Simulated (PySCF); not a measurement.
# C3H4 (allene): levels of theory compared

We compute a comparison of 6 runs (HF/STO-3G, HF/3-21G, B3LYP/6-31G*, B2PLYP/def2-TZVP, wB97M-V/def2-TZVP, SCS-MP2/def2-TZVP) of C3H4 (allene). The job is set up through a Python script.

Program for the calculation: PySCF 2.14.0.

2 further runs of the same task are left out: 2 set aside as unsound or not needed.

## (1) Starting point

C3H4: 7 atoms, total charge 0, spin state singlet. As SMILES, `C=C=C`. The coordinates come from a PBE0-D4/def2-TZVP relaxation.

Bond lengths: C1–C2 1.299 Å, C2–C3 1.299 Å, C1–H4 1.085 Å, C1–H5 1.085 Å, C3–H6 1.085 Å, C3–H7 1.085 Å. Angles: C1–C2–C3 180.0°, C2–C1–H4 121.1°, C2–C1–H5 121.1°, C2–C3–H6 121.1°, C2–C3–H7 121.1°, H4–C1–H5 117.7°, H6–C3–H7 117.7°.

## (2) A single-point energy at HF/STO-3G (run 1)

The input, run.py:

```python
from pyscf import gto, scf

mol = gto.M(
    atom='''
C     -1.971117     0.625348    -1.323734
C      0.000000     0.000000     0.000000
C      1.971098    -0.625348     1.323753
H     -3.674535    -0.515328    -1.293045
H     -1.970247     2.306165    -2.497859
H      3.429532    -1.838439     0.545847
H      2.215269     0.047564     3.245038
''',
    unit='bohr',
    spin=0,
    max_memory=1860,
    basis='sto-3g',
    verbose=3,
)

mf = scf.RHF(mol)
mf.conv_tol = 1e-10
mf.kernel()
if not mf.converged:
    mf = mf.newton().run(mf.mo_coeff, mf.mo_occ)

e_tot = mf.e_tot
print('Final energy', e_tot)
```

The run is started by

```console
$ OMP_NUM_THREADS=1 python run.py
```

Output:

```text
converged SCF energy = -114.421158478378
Final energy -114.42115847837806
```

Run time: 0.52 s. Hardware: 1 thread of Arm Neoverse V2, shared host; peak memory 0.1 GiB.

## (3) The energy at HF/3-21G (run 2)

The input, geometry.xyz:

```xyz
7
C3H4
C     -1.043070     0.330920    -0.700490
C      0.000000     0.000000     0.000000
C      1.043060    -0.330920     0.700500
H     -1.944480    -0.272700    -0.684250
H     -1.042610     1.220370    -1.321810
H      1.814830    -0.972860     0.288850
H      1.172270     0.025170     1.717200
```

The input, job.py:

```python
from pyscf import gto

system = gto.M(
    atom='geometry.xyz',
    max_memory=1860,
    verbose=3,
    basis='3-21g',
    spin=0,
)

hf = system.RHF()
hf.conv_tol = 1e-10
hf.kernel()
if not hf.converged:
    hf = hf.newton().run(hf.mo_coeff, hf.mo_occ)

e_tot = hf.e_tot
print('E(%s) = %.9f' % ('HF', e_tot))
```

The run is started by

```console
$ OMP_NUM_THREADS=1 python job.py
```

Output:

```text
converged SCF energy = -115.219418518426
E(HF) = -115.219418518
```

Wall time 0.64 s (1 thread of Arm Neoverse V2, shared host); peak memory 0.12 GiB.

Runs 3 to 4 aren't shown in full; the table further down has their settings and results.

## (4) The energy at wB97M-V/def2-TZVP (run 5)

The input, input.py:

```python
from pyscf import gto, dft

molecule = gto.Mole()
molecule.atom = '''
C     -1.043070     0.330920    -0.700490
C      0.000000     0.000000     0.000000
C      1.043060    -0.330920     0.700500
H     -1.944480    -0.272700    -0.684250
H     -1.042610     1.220370    -1.321810
H      1.814830    -0.972860     0.288850
H      1.172270     0.025170     1.717200
'''
molecule.basis = 'def2-tzvp'
molecule.spin = 0
molecule.verbose = 3
molecule.max_memory = 1860
molecule.build()

mf = dft.RKS(molecule)
mf.xc = 'wb97m-v'
mf.grids.level = 5
mf.nlcgrids.level = 1
mf.conv_tol = 1e-10
mf.kernel()
if not mf.converged:
    mf = mf.newton().run(mf.mo_coeff, mf.mo_occ)

e_final = mf.e_tot
print('Final energy', e_final)
```

The run is started by

```console
$ OMP_NUM_THREADS=1 python input.py
```

Output:

```text
converged SCF energy = -116.638505835646
Final energy -116.638505835646
```

Run time: 72 s. Hardware: 1 thread of Arm Neoverse V2, shared host; peak memory 0.68 GiB.

## (5) A single-point energy at SCS-MP2/def2-TZVP (run 6)

The input, job.py:

```python
# C=C=C
from pyscf import gto, scf, mp

system = gto.Mole()
system.atom = '''
C     -1.971117     0.625348    -1.323734
C      0.000000     0.000000     0.000000
C      1.971098    -0.625348     1.323753
H     -3.674535    -0.515328    -1.293045
H     -1.970247     2.306165    -2.497859
H      3.429532    -1.838439     0.545847
H      2.215269     0.047564     3.245038
'''
system.basis = 'def2-tzvp'
system.verbose = 3
system.max_memory = 1860
system.unit = 'bohr'
system.spin = 0
system.build()

mf = scf.RHF(system)
mf.conv_tol = 1e-10
mf.kernel()
if not mf.converged:
    mf = mf.newton().run(mf.mo_coeff, mf.mo_occ)

pt = mp.MP2(mf, frozen=3).run()
e_final = mf.e_tot + 1.2 * pt.e_corr_os + pt.e_corr_ss / 3
print(f'total energy: {e_final:.8f} hartree')
```

The run is started by

```console
$ OMP_NUM_THREADS=1 python job.py
```

Output:

```text
converged SCF energy = -115.908215160979
E(RMP2) = -116.372945510179  E_corr = -0.464730349199626
E(SCS-RMP2) = -116.372865203489  E_corr = -0.464650042509897
total energy: -116.37286520 hartree
```

Wall time 3.3 s (1 thread of Arm Neoverse V2, shared host); peak memory 0.34 GiB.

## (6) All runs side by side

| run | level | integration grid | frozen core orbitals | energy (Eh) | dipole moment (D) of the reference | HOMO energy (eV) | LUMO energy (eV) | wall time |
| --- | --- | --- | --- | --- | --- | --- | --- | --- |
| 1 | HF/STO-3G | – | – | -114.421158 | 0.00 | -8.71 | 8.61 | 0.52 s |
| 2 | HF/3-21G | – | – | -115.219419 | 0.00 | -10.21 | 4.93 | 0.64 s |
| 3 | B3LYP/6-31G* (spherical functions) | 5 | – | -116.654845 | 0.00 | -7.17 | 0.63 | 5.7 s |
| 4 | B2PLYP/def2-TZVP | 5 | 3 | -116.586812 | 0.00 | -8.68 | 1.75 | 16 s |
| 5 | wB97M-V/def2-TZVP | 5 | – | -116.638506 | 0.00 | -9.98 | 2.43 | 72 s |
| 6 | SCS-MP2/def2-TZVP | – | 3 | -116.372865 | 0.00 | -10.33 | 4.11 | 3.3 s |

## (7) Summary of results

| quantity | value |
| --- | --- |
| run 6: total energy | -116.37287 Eh |
| run 6: dipole moment (Hartree–Fock density) | 0.00 D |
| run 6: HOMO energy (Hartree–Fock orbitals) | -10.33 eV |
| run 6: LUMO energy (Hartree–Fock orbitals) | 4.11 eV |
| run 6: HOMO–LUMO gap (Hartree–Fock orbitals) | 14.43 eV |
| run 6: correlation energy (3 core orbitals frozen) | -464.7 mEh |

In words: Over runs 1, 2, 3, 4, 5 the HOMO–LUMO gap runs from 7.80 eV (B3LYP/6-31G*) to 17.32 eV (HF/STO-3G). The two ends differ in method and basis. Totals of different functionals can't be ranked against each other. In run 1 the basis is minimal, so the values are rough. All runs together took 99 s, the longest 72 s.
